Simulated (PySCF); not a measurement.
**Do core-level shifts follow atomic charges?**

Species: C4H5F.
Geometry (PBE0-D3(BJ)/def2-SVP, Å), atoms numbered from 1 in this order:
```xyz
10
C4H5F angstrom
F     -1.8471    0.8010    0.5040
C     -0.8514    0.3661   -0.3285
C      0.5198    0.9497   -0.1195
C      1.0764   -0.2545    0.0815
C     -0.2295   -1.0120    0.0252
H     -1.2249    0.4320   -1.3660
H      0.9051    1.9699   -0.1817
H      2.1102   -0.5912    0.1991
H     -0.3263   -1.8124   -0.7272
H     -0.5930   -1.3807    0.9967
```

Binding energies: PySCF, delta-SCF UKS SCAN, pcX-2 on the ionised atom, pcseg-1 elsewhere, spin-free X2C. Charges: PBE0/pcSseg-1 ground-state density, for the ionised atom.

```json
{"atom": "C3", "environment": "alkene CH carbon", "C 1s (eV)": "290.61", "Mulliken (e)": "-0.126", "IAO (e)": "-0.181", "Hirshfeld (e)": "-0.060", "ESP (e)": "-0.306"}
{"atom": "C4", "environment": "alkene CH carbon", "C 1s (eV)": "290.90", "Mulliken (e)": "-0.158", "IAO (e)": "-0.126", "Hirshfeld (e)": "-0.031", "ESP (e)": "-0.069"}
{"atom": "C5", "environment": "allylic carbon", "C 1s (eV)": "291.07", "Mulliken (e)": "-0.173", "IAO (e)": "-0.281", "Hirshfeld (e)": "-0.080", "ESP (e)": "-0.257"}
{"atom": "C2", "environment": "sp3 C–F carbon", "C 1s (eV)": "293.10", "Mulliken (e)": "+0.197", "IAO (e)": "+0.185", "Hirshfeld (e)": "+0.061", "ESP (e)": "+0.386"}
```

Problem. Give the correlation coefficient and slope of binding energy on charge for each scheme.

Solution. Mulliken: r = 0.96, slope 6.2 eV per e; ESP: r = 0.95, slope 3.4 eV per e; Hirshfeld: r = 0.92, slope 16.8 eV per e; IAO: r = 0.91, slope 5.1 eV per e. On 4 points no scheme stands out.

Problem. The point-charge model writes a binding energy as kq + V + constant, with V the potential of the other atoms' charges at the site. What does it give with the IAO charges?

Solution. V = Σ 14.40 eV Å × q/r over all other atoms: +1.89 eV at C3, +0.68 eV at C4, +3.63 eV at C5, -3.39 eV at C2. Fitting binding energy − V to q gives k = 19.9 eV per e and leaves an rms residual of 0.25 eV, against 0.41 eV for the fit on q alone. The model has no term for differences in relaxation between sites.

Geometry: PBE0-D3(BJ)/def2-SVP; no solvent, vibrations or thermal averaging.

Run times: of two timed runs behind this (inputs of 10 atoms), the shorter took 6.4 s of wall time and the longer 28 s, on one thread (processor not recorded). Among them: PBE0/pcSseg-1 NMR shielding, 6.4 s.
